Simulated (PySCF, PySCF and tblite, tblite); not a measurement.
# C6H11−: a scan of pyramidal angle, part 2 of 4

PySCF and tblite. Atoms count from 0. Earlier steps stand in the parts before.

### 8 Shieldings, coordinate held at 29.7: revPBE/pcSseg-1

The job: settings as JSON, then the geometry in Å.

```
{"job": {"kind": "nmr", "xc": "revPBE", "basis": "pcSseg-1", "every": 1, "pop": false}, "charge": -1, "multiplicity": 1}
C      2.320973    -0.200756    -0.173233
C      0.922224    -0.203371     0.273204
C      0.043313     1.152789     0.328538
C     -1.396559     0.677912     0.465028
C     -1.449919    -0.703428    -0.223507
C     -0.010778    -1.033579    -0.630876
H      2.479836     0.262120    -1.168301
H      3.027804     0.223814     0.565177
H      0.862945    -0.611173     1.297408
H      0.350204     1.807484     1.147434
H      0.187559     1.688274    -0.613523
H     -1.658722     0.577068     1.523124
H     -2.119772     1.372857     0.017792
H     -1.836171    -1.456882     0.469936
H     -2.120887    -0.687013    -1.088962
H      0.168600    -0.734005    -1.665996
H      0.201772    -2.101131    -0.552996
```

What it wrote:

```text
coarse grid: 13336 points
cycle   1  E = -234.7965558140  dE =  4.504e-01  |g| = 8.600e-01  |ddm| = 3.622e+00
cycle   2  E = -233.2224144170  dE =  1.574e+00  |g| = 1.959e+00  |ddm| = 1.345e+01
cycle   3  E = -234.9483906407  dE = -1.726e+00  |g| = 5.090e-01  |ddm| = 1.334e+01
cycle   4  E = -235.0231307244  dE = -7.474e-02  |g| = 1.523e-01  |ddm| = 8.755e-01
cycle   5  E = -235.0292421429  dE = -6.111e-03  |g| = 8.233e-02  |ddm| = 4.216e-01
cycle   6  E = -235.0308200207  dE = -1.578e-03  |g| = 2.570e-02  |ddm| = 1.770e-01
cycle   7  E = -235.0309801986  dE = -1.602e-04  |g| = 6.451e-03  |ddm| = 5.697e-02
cycle   8  E = -235.0309909550  dE = -1.076e-05  |g| = 1.205e-03  |ddm| = 1.537e-02
cycle   9  E = -235.0309912373  dE = -2.823e-07  |g| = 6.584e-04  |ddm| = 3.074e-03
final grid: 126344 points
cycle  10  E = -235.0743960629  dE = -5.911e-05  |g| = 1.343e-02  |ddm| = 5.936e-02
cycle  11  E = -235.0742891462  dE =  1.069e-04  |g| = 2.396e-02  |ddm| = 5.384e-02
cycle  12  E = -235.0744446503  dE = -1.555e-04  |g| = 1.207e-03  |ddm| = 3.601e-02
cycle  13  E = -235.0744449522  dE = -3.019e-07  |g| = 4.478e-04  |ddm| = 1.935e-03
cycle  14  E = -235.0744450000  dE = -4.786e-08  |g| = 5.539e-05  |ddm| = 4.841e-04
cycle  15  E = -235.0744450007  dE = -6.769e-10  |g| = 1.926e-05  |ddm| = 9.605e-05
converged SCF energy = -235.0744450007

GIAO shielding tensors (ppm)
atom      isotropic    diamagn.    paramagn.     s11        s22        s33       span
  0 C      177.410     244.751     -67.341    135.790    166.627    229.813     94.023
  1 C      114.654     241.054    -126.400     68.102    126.023    149.838     81.736
  2 C      118.925     247.226    -128.301     84.216    108.195    164.363     80.146
  3 C      156.665     246.532     -89.867    129.459    166.447    174.089     44.630
  4 C      154.784     246.806     -92.022    133.107    160.906    170.338     37.231
  5 C      135.929     244.697    -108.768    103.095    137.896    166.796     63.701
  6 H       32.484      31.762       0.722     28.748     30.879     37.826      9.078
  7 H       31.918      31.250       0.668     27.666     30.909     37.178      9.512
  8 H       28.277      31.341      -3.064     25.264     29.417     30.150      4.886
  9 H       31.080      32.675      -1.596     28.230     32.303     32.707      4.477
 10 H       32.087      32.745      -0.657     29.510     31.683     35.068      5.558
 11 H       29.839      30.961      -1.122     24.600     29.114     35.803     11.204
 12 H       29.329      30.168      -0.839     23.757     27.820     36.410     12.654
 13 H       30.105      30.727      -0.622     25.651     29.089     35.575      9.925
 14 H       30.652      30.558       0.094     26.598     28.771     36.587      9.989
 15 H       30.397      31.859      -1.463     27.581     30.441     33.167      5.585
 16 H       30.378      30.956      -0.578     26.728     29.675     34.731      8.003
```

Wall time 22 s (1 thread of INTEL XEON PLATINUM 8581C at 2.30GHz, shared host); peak memory 0.59 GiB.

Key values: HOMO 3.34 eV, LUMO 4.46 eV.

### 9 Shieldings, coordinate held at -29.7: revPBE/pcSseg-1

The job: settings as JSON, then the geometry in Å.

```
{"job": {"kind": "nmr", "xc": "revPBE", "basis": "pcSseg-1", "every": 1, "pop": false}, "charge": -1, "multiplicity": 1}
C      2.326992     0.204881    -0.012573
C      0.929122    -0.080715     0.333732
C      0.028499     1.169233     0.321811
C     -1.414296     0.675601     0.425819
C     -1.432961    -0.727883    -0.219112
C      0.013102    -1.044493    -0.589637
H      2.466393     0.604372    -1.037643
H      3.018498    -0.639987     0.168219
H      0.881905    -0.531629     1.340387
H      0.284274     1.856869     1.129997
H      0.184638     1.693263    -0.624155
H     -1.713249     0.608868     1.476535
H     -2.118913     1.352987    -0.069079
H     -1.819273    -1.463409     0.494189
H     -2.097462    -0.747825    -1.092401
H      0.209078    -0.791533    -1.634863
H      0.260470    -2.098408    -0.442483
```

What it wrote:

```text
coarse grid: 13336 points
cycle   1  E = -234.7953312057  dE =  4.489e-01  |g| = 8.601e-01  |ddm| = 3.622e+00
cycle   2  E = -233.2210432758  dE =  1.574e+00  |g| = 1.962e+00  |ddm| = 1.331e+01
cycle   3  E = -234.9472287676  dE = -1.726e+00  |g| = 5.089e-01  |ddm| = 1.320e+01
cycle   4  E = -235.0219300598  dE = -7.470e-02  |g| = 1.521e-01  |ddm| = 8.787e-01
cycle   5  E = -235.0280273746  dE = -6.097e-03  |g| = 8.191e-02  |ddm| = 4.264e-01
cycle   6  E = -235.0295867952  dE = -1.559e-03  |g| = 2.564e-02  |ddm| = 1.758e-01
cycle   7  E = -235.0297467156  dE = -1.599e-04  |g| = 6.396e-03  |ddm| = 5.683e-02
cycle   8  E = -235.0297572224  dE = -1.051e-05  |g| = 1.270e-03  |ddm| = 1.537e-02
cycle   9  E = -235.0297575549  dE = -3.325e-07  |g| = 6.512e-04  |ddm| = 3.268e-03
final grid: 126344 points
cycle  10  E = -235.0742863943  dE = -5.867e-05  |g| = 1.362e-02  |ddm| = 6.674e-02
cycle  11  E = -235.0741760056  dE =  1.104e-04  |g| = 2.429e-02  |ddm| = 5.831e-02
cycle  12  E = -235.0743366621  dE = -1.607e-04  |g| = 1.241e-03  |ddm| = 3.882e-02
cycle  13  E = -235.0743369890  dE = -3.269e-07  |g| = 4.789e-04  |ddm| = 2.086e-03
cycle  14  E = -235.0743370444  dE = -5.540e-08  |g| = 6.972e-05  |ddm| = 5.577e-04
cycle  15  E = -235.0743370450  dE = -5.962e-10  |g| = 4.922e-05  |ddm| = 2.105e-04
cycle  16  E = -235.0743370456  dE = -6.265e-10  |g| = 7.167e-06  |ddm| = 1.189e-04
converged SCF energy = -235.0743370456

GIAO shielding tensors (ppm)
atom      isotropic    diamagn.    paramagn.     s11        s22        s33       span
  0 C      176.443     244.900     -68.457    134.663    165.360    229.305     94.642
  1 C      115.267     240.791    -125.524     69.206    126.804    149.791     80.586
  2 C      134.950     244.740    -109.789    101.915    137.275    165.661     63.746
  3 C      153.484     246.780     -93.296    132.158    158.745    169.548     37.390
  4 C      157.610     246.454     -88.844    129.008    167.419    176.403     47.395
  5 C      119.328     247.052    -127.723     78.768    111.936    167.282     88.514
  6 H       32.485      31.795       0.690     28.775     30.854     37.826      9.051
  7 H       31.919      31.273       0.646     27.696     30.955     37.105      9.409
  8 H       28.229      31.256      -3.026     25.292     29.216     30.180      4.888
  9 H       30.434      30.984      -0.550     26.871     29.692     34.739      7.869
 10 H       30.366      31.912      -1.547     27.693     30.432     32.972      5.278
 11 H       30.129      30.846      -0.717     25.811     29.076     35.500      9.689
 12 H       30.648      30.496       0.153     26.795     28.629     36.521      9.726
 13 H       29.715      30.764      -1.049     23.849     29.362     35.934     12.085
 14 H       29.375      30.307      -0.932     23.545     28.267     36.314     12.770
 15 H       32.064      32.674      -0.610     29.142     31.755     35.294      6.153
 16 H       30.808      32.588      -1.781     28.048     31.953     32.423      4.375
```

Wall time 23 s (1 thread of INTEL XEON PLATINUM 8581C at 2.30GHz, shared host); peak memory 0.59 GiB.

In short: HOMO 3.34 eV, LUMO 4.45 eV.

### 10 Shieldings, coordinate held at 40: revPBE/pcSseg-1

The job: settings as JSON, then the geometry in Å.

```
{"job": {"kind": "nmr", "xc": "revPBE", "basis": "pcSseg-1", "every": 1, "pop": false}, "charge": -1, "multiplicity": 1}
C      2.342388    -0.239794    -0.183655
C      0.908017    -0.233152     0.279474
C      0.088448     1.110320     0.337300
C     -1.372956     0.681675     0.457239
C     -1.455930    -0.699852    -0.224675
C     -0.020231    -1.058233    -0.627320
H      2.392269     0.354638    -1.143363
H      2.929910     0.382843     0.550410
H      0.855405    -0.663176     1.296606
H      0.404281     1.752037     1.163744
H      0.250490     1.654853    -0.597888
H     -1.653379     0.596265     1.511648
H     -2.061360     1.400225    -0.004107
H     -1.856908    -1.442833     0.471711
H     -2.125131    -0.674671    -1.091014
H      0.166642    -0.765643    -1.663344
H      0.176534    -2.128145    -0.544349
```

What it wrote:

```text
coarse grid: 13336 points
cycle   1  E = -234.8069835835  dE =  4.277e-01  |g| = 8.395e-01  |ddm| = 3.602e+00
cycle   2  E = -233.1861204201  dE =  1.621e+00  |g| = 1.939e+00  |ddm| = 1.336e+01
cycle   3  E = -234.9470516297  dE = -1.761e+00  |g| = 5.212e-01  |ddm| = 1.325e+01
cycle   4  E = -235.0244635773  dE = -7.741e-02  |g| = 1.502e-01  |ddm| = 8.195e-01
cycle   5  E = -235.0307432295  dE = -6.280e-03  |g| = 8.346e-02  |ddm| = 4.402e-01
cycle   6  E = -235.0324319216  dE = -1.689e-03  |g| = 2.324e-02  |ddm| = 1.800e-01
cycle   7  E = -235.0325575365  dE = -1.256e-04  |g| = 7.186e-03  |ddm| = 5.163e-02
cycle   8  E = -235.0325707433  dE = -1.321e-05  |g| = 1.149e-03  |ddm| = 1.508e-02
cycle   9  E = -235.0325710379  dE = -2.945e-07  |g| = 5.593e-04  |ddm| = 3.224e-03
final grid: 126344 points
cycle  10  E = -235.0761557519  dE = -6.027e-05  |g| = 1.335e-02  |ddm| = 6.234e-02
cycle  11  E = -235.0760508942  dE =  1.049e-04  |g| = 2.375e-02  |ddm| = 5.154e-02
cycle  12  E = -235.0762039168  dE = -1.530e-04  |g| = 1.222e-03  |ddm| = 3.465e-02
cycle  13  E = -235.0762042305  dE = -3.138e-07  |g| = 4.600e-04  |ddm| = 1.963e-03
cycle  14  E = -235.0762042813  dE = -5.075e-08  |g| = 6.400e-05  |ddm| = 5.033e-04
cycle  15  E = -235.0762042819  dE = -6.541e-10  |g| = 3.786e-05  |ddm| = 1.436e-04
cycle  16  E = -235.0762042823  dE = -3.612e-10  |g| = 7.726e-06  |ddm| = 8.657e-05
converged SCF energy = -235.0762042823

GIAO shielding tensors (ppm)
atom      isotropic    diamagn.    paramagn.     s11        s22        s33       span
  0 C      162.941     245.509     -82.568    122.014    156.924    209.885     87.872
  1 C      115.315     241.696    -126.381     77.842    119.051    149.053     71.211
  2 C      120.432     247.296    -126.863     85.088    111.362    164.846     79.758
  3 C      156.119     246.993     -90.874    128.159    166.783    173.414     45.255
  4 C      153.572     247.047     -93.475    129.665    160.958    170.094     40.429
  5 C      135.758     245.028    -109.270    104.545    136.059    166.670     62.124
  6 H       32.512      31.484       1.029     29.254     30.801     37.483      8.229
  7 H       31.637      30.959       0.677     27.464     30.881     36.566      9.102
  8 H       28.732      31.652      -2.920     26.131     29.109     30.956      4.825
  9 H       30.667      32.631      -1.964     28.121     30.968     32.912      4.791
 10 H       31.695      32.734      -1.039     28.810     31.627     34.647      5.837
 11 H       30.007      31.117      -1.110     24.685     29.166     36.169     11.484
 12 H       29.464      30.443      -0.979     23.974     27.972     36.447     12.473
 13 H       30.184      30.805      -0.621     25.664     29.081     35.808     10.144
 14 H       30.535      30.642      -0.107     26.393     28.730     36.483     10.090
 15 H       30.518      31.846      -1.327     27.410     30.571     33.574      6.164
 16 H       30.195      30.956      -0.760     26.738     29.127     34.721      7.982
```

Run time: 23 s. Hardware: 1 thread of INTEL XEON PLATINUM 8581C at 2.30GHz, shared host; peak memory 0.58 GiB.

Key values: HOMO 3.11 eV, LUMO 4.40 eV.

### 11 Shieldings, coordinate held at 15.5: revPBE/pcSseg-1

The job: settings as JSON, then the geometry in Å.

```
{"job": {"kind": "nmr", "xc": "revPBE", "basis": "pcSseg-1", "every": 1, "pop": false}, "charge": -1, "multiplicity": 1}
C      2.313744    -0.146398    -0.159535
C      0.951104    -0.190778     0.266116
C     -0.004958     1.205656     0.324369
C     -1.416498     0.676706     0.473040
C     -1.438593    -0.704495    -0.222245
C      0.001831    -1.008282    -0.637631
H      2.549206     0.117704    -1.190451
H      3.096160     0.072100     0.564341
H      0.874184    -0.564382     1.300132
H      0.291499     1.864104     1.142391
H      0.124455     1.737901    -0.619760
H     -1.660653     0.558381     1.534025
H     -2.179264     1.341248     0.040450
H     -1.808516    -1.468223     0.469406
H     -2.112684    -0.698024    -1.086137
H      0.171521    -0.692950    -1.669721
H      0.221231    -2.077196    -0.576923
```

What it wrote:

```text
coarse grid: 13336 points
cycle   1  E = -234.7856692464  dE =  4.610e-01  |g| = 8.743e-01  |ddm| = 3.646e+00
cycle   2  E = -233.2607253377  dE =  1.525e+00  |g| = 1.974e+00  |ddm| = 1.351e+01
cycle   3  E = -234.9440247079  dE = -1.683e+00  |g| = 5.022e-01  |ddm| = 1.341e+01
cycle   4  E = -235.0177318298  dE = -7.371e-02  |g| = 1.557e-01  |ddm| = 9.189e-01
cycle   5  E = -235.0235159129  dE = -5.784e-03  |g| = 8.710e-02  |ddm| = 3.932e-01
cycle   6  E = -235.0251664582  dE = -1.651e-03  |g| = 3.375e-02  |ddm| = 1.888e-01
cycle   7  E = -235.0254623714  dE = -2.959e-04  |g| = 5.281e-03  |ddm| = 7.024e-02
cycle   8  E = -235.0254694031  dE = -7.032e-06  |g| = 1.605e-03  |ddm| = 1.388e-02
final grid: 126344 points
cycle   9  E = -235.0685179360  dE = -5.581e-05  |g| = 1.443e-02  |ddm| = 6.328e-02
cycle  10  E = -235.0683857332  dE =  1.322e-04  |g| = 2.648e-02  |ddm| = 5.483e-02
cycle  11  E = -235.0685734204  dE = -1.877e-04  |g| = 1.358e-03  |ddm| = 3.713e-02
cycle  12  E = -235.0685737847  dE = -3.643e-07  |g| = 5.586e-04  |ddm| = 3.242e-03
cycle  13  E = -235.0685738663  dE = -8.161e-08  |g| = 1.003e-04  |ddm| = 1.362e-03
cycle  14  E = -235.0685738682  dE = -1.931e-09  |g| = 6.308e-05  |ddm| = 3.105e-04
cycle  15  E = -235.0685738693  dE = -1.031e-09  |g| = 5.617e-06  |ddm| = 8.994e-05
cycle  16  E = -235.0685738693  dE = -1.040e-11  |g| = 1.370e-06  |ddm| = 1.957e-05
converged SCF energy = -235.0685738693

GIAO shielding tensors (ppm)
atom      isotropic    diamagn.    paramagn.     s11        s22        s33       span
  0 C      188.416     244.434     -56.017    142.449    176.989    245.812    103.363
  1 C      111.146     240.642    -129.497     52.430    132.391    148.616     96.185
  2 C      116.929     247.407    -130.478     81.833    104.407    164.547     82.714
  3 C      157.153     245.814     -88.661    130.955    165.609    174.896     43.941
  4 C      154.837     246.484     -91.647    133.511    159.881    171.120     37.609
  5 C      137.702     244.238    -106.537    105.980    140.420    166.705     60.725
  6 H       32.436      31.993       0.443     28.194     31.002     38.111      9.917
  7 H       32.076      31.441       0.634     27.745     30.566     37.916     10.171
  8 H       27.850      30.977      -3.127     24.547     28.942     30.061      5.515
  9 H       31.483      32.855      -1.372     28.495     32.295     33.660      5.164
 10 H       32.513      32.830      -0.317     30.056     31.587     35.897      5.840
 11 H       29.716      30.774      -1.058     24.634     29.087     35.426     10.792
 12 H       29.221      29.813      -0.592     23.614     27.718     36.331     12.717
 13 H       30.032      30.673      -0.642     25.656     29.088     35.351      9.695
 14 H       30.719      30.492       0.227     26.810     28.797     36.548      9.738
 15 H       30.267      31.753      -1.486     27.692     30.112     32.997      5.306
 16 H       30.652      30.816      -0.164     26.910     30.151     34.895      7.985
```

It took 24 s on 1 thread of INTEL XEON PLATINUM 8581C at 2.30GHz, shared host; peak memory 0.59 GiB.

This run: HOMO 3.40 eV, LUMO 4.54 eV.

### 12 Shieldings, coordinate held at -15.5: revPBE/pcSseg-1

The job: settings as JSON, then the geometry in Å.

```
{"job": {"kind": "nmr", "xc": "revPBE", "basis": "pcSseg-1", "every": 1, "pop": false}, "charge": -1, "multiplicity": 1}
C      2.318377     0.157122    -0.037723
C      0.957444    -0.081392     0.319828
C      0.038492     1.156566     0.284976
C     -1.398885     0.669215     0.438613
C     -1.458499    -0.731323    -0.215733
C     -0.039707    -1.081650    -0.627448
H      2.546462     0.719460    -0.942854
H      3.088986    -0.542037     0.280131
H      0.885881    -0.557388     1.311463
H      0.305229     1.873023     1.066505
H      0.172760     1.649910    -0.680840
H     -1.652506     0.595461     1.500662
H     -2.118844     1.357235    -0.019140
H     -1.844441    -1.459619     0.505716
H     -2.154303    -0.725296    -1.066590
H      0.145231    -0.827751    -1.672541
H      0.197889    -2.136140    -0.478187
```

What it wrote:

```text
coarse grid: 13336 points
cycle   1  E = -234.7844436789  dE =  4.603e-01  |g| = 8.743e-01  |ddm| = 3.647e+00
cycle   2  E = -233.2615507974  dE =  1.523e+00  |g| = 1.974e+00  |ddm| = 1.344e+01
cycle   3  E = -234.9424846912  dE = -1.681e+00  |g| = 5.026e-01  |ddm| = 1.334e+01
cycle   4  E = -235.0163427143  dE = -7.386e-02  |g| = 1.561e-01  |ddm| = 9.216e-01
cycle   5  E = -235.0221055045  dE = -5.763e-03  |g| = 8.795e-02  |ddm| = 3.987e-01
cycle   6  E = -235.0237833267  dE = -1.678e-03  |g| = 3.444e-02  |ddm| = 1.889e-01
cycle   7  E = -235.0240924758  dE = -3.091e-04  |g| = 5.217e-03  |ddm| = 7.080e-02
cycle   8  E = -235.0240992354  dE = -6.760e-06  |g| = 1.719e-03  |ddm| = 1.395e-02
final grid: 126344 points
cycle   9  E = -235.0682065506  dE = -5.072e-05  |g| = 1.454e-02  |ddm| = 6.213e-02
cycle  10  E = -235.0680732951  dE =  1.333e-04  |g| = 2.659e-02  |ddm| = 5.626e-02
cycle  11  E = -235.0682631636  dE = -1.899e-04  |g| = 1.293e-03  |ddm| = 3.775e-02
cycle  12  E = -235.0682634996  dE = -3.360e-07  |g| = 5.167e-04  |ddm| = 2.842e-03
cycle  13  E = -235.0682635669  dE = -6.730e-08  |g| = 9.513e-05  |ddm| = 1.150e-03
cycle  14  E = -235.0682635685  dE = -1.541e-09  |g| = 6.528e-05  |ddm| = 3.328e-04
cycle  15  E = -235.0682635696  dE = -1.135e-09  |g| = 5.736e-06  |ddm| = 1.103e-04
cycle  16  E = -235.0682635696  dE = -9.322e-12  |g| = 1.686e-06  |ddm| = 1.917e-05
converged SCF energy = -235.0682635696

GIAO shielding tensors (ppm)
atom      isotropic    diamagn.    paramagn.     s11        s22        s33       span
  0 C      188.063     244.601     -56.538    143.287    176.619    244.283    100.996
  1 C      111.135     240.454    -129.319     52.514    131.712    149.179     96.665
  2 C      136.719     244.342    -107.623    105.026    140.142    164.990     59.964
  3 C      152.980     246.471     -93.492    132.436    156.413    170.090     37.655
  4 C      158.330     245.713     -87.383    130.895    166.915    177.181     46.286
  5 C      117.033     247.325    -130.292     75.025    107.809    168.265     93.240
  6 H       32.406      32.037       0.369     28.285     30.939     37.995      9.710
  7 H       32.153      31.458       0.695     27.759     30.693     38.007     10.248
  8 H       27.790      30.930      -3.139     24.454     28.858     30.059      5.604
  9 H       30.754      30.848      -0.093     27.107     30.243     34.913      7.806
 10 H       30.196      31.818      -1.622     27.830     30.053     32.705      4.875
 11 H       30.044      30.833      -0.789     25.903     28.990     35.239      9.336
 12 H       30.779      30.454       0.325     27.175     28.681     36.482      9.307
 13 H       29.542      30.522      -0.980     23.690     29.330     35.605     11.916
 14 H       29.247      29.958      -0.711     23.185     28.311     36.246     13.061
 15 H       32.532      32.760      -0.228     29.694     31.705     36.197      6.503
 16 H       31.172      32.768      -1.596     28.330     31.878     33.309      4.980
```

Run time: 24 s. Hardware: 1 thread of INTEL XEON PLATINUM 8581C at 2.30GHz, shared host; peak memory 0.59 GiB.

In short: HOMO 3.40 eV, LUMO 4.54 eV.

(Part 2 of 4 ends here.)

Hardware used for the timed runs behind this: one thread of Intel Xeon Platinum 8581C. The machines were shared with other jobs.
